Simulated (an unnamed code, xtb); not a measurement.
**Relative energy of two structures of BHLiP**

We compare X, a singlet given by its coordinates, with Y, a singlet given by its coordinates. Both are isolated molecules in the gas phase, relaxed with r2SCAN-D4/def2-TZVP.

X (Å):

```json
{"atom": "B", "x (Å)": "-0.1729", "y (Å)": "-1.8898", "z (Å)": "-1.1119"}
{"atom": "Li", "x (Å)": "-0.6103", "y (Å)": "-3.8116", "z (Å)": "-0.3101"}
{"atom": "P", "x (Å)": "0.2726", "y (Å)": "-0.3455", "z (Å)": "-1.7491"}
{"atom": "H", "x (Å)": "1.1980", "y (Å)": "-1.4182", "z (Å)": "-1.2135"}
```

Close contacts (Å): B1–Li2 2.13, B1–P3 1.73, B1–H4 1.45, P3–H4 1.51.

Y (Å):

```yaml
atoms:
  - { symbol: B, position_ang: [0.0693, 0.5162, -0.0375] }
  - { symbol: Li, position_ang: [0.6854, -1.8026, -0.2396] }
  - { symbol: P, position_ang: [1.1602, 0.1968, -1.2819] }
  - { symbol: H, position_ang: [-0.6973, 0.7763, 0.8286] }
```

Close contacts (Å): B1–Li2 2.41, B1–P3 1.69, Li2–P3 2.30, B1–H4 1.19.

Q: Which of the two would you expect CCSD(T)/def2-TZVPP electronic energies to favour?

A: Structure Y; the calculation gives E(Y) − E(X) = −37.3 kcal/mol.

How the difference moves with the method:

| level | geometry | E(Y) − E(X) (kcal/mol) | departure from the last row (kcal/mol) | job, with rough time for the two |
| --- | --- | --- | --- | --- |
| r2SCAN-D4/def2-TZVP | r2SCAN-D4/def2-TZVP | −38.2 | −0.8 | optimisation, 44 s |
| HF/def2-TZVPP | r2SCAN-D4/def2-TZVP | −37.8 | −0.5 | part of the CCSD(T) run |
| MP2/def2-TZVPP | r2SCAN-D4/def2-TZVP | −39.8 | −2.4 | part of the CCSD(T) run |
| CCSD(T)/def2-TZVPP | r2SCAN-D4/def2-TZVP | −37.3 |  | single point, 5.3 s |

None of the levels shown reverses the order. The largest departure from CCSD(T)/def2-TZVPP is that of MP2/def2-TZVPP, 2.4 kcal/mol. Levels run at GFN2-xTB geometries aren't shown.

With harmonic frequencies from r2SCAN-D4/def2-TZVP (ideal gas, rigid rotor, one conformer each, 298.15 K, 1 atm): the zero-point term adds +1.5 kcal/mol; ΔH is −36.1 and ΔG −35.8 kcal/mol.

The correlated steps freeze 6 core orbitals; the last core shell of Li is correlated, in a basis made for valence electrons. Codes used: unnamed code; the last row on 1 thread of Arm Neoverse V1 on a shared host.

Run times: on one thread of Arm Neoverse V1. The machines were shared, and the unnamed code was a development build.
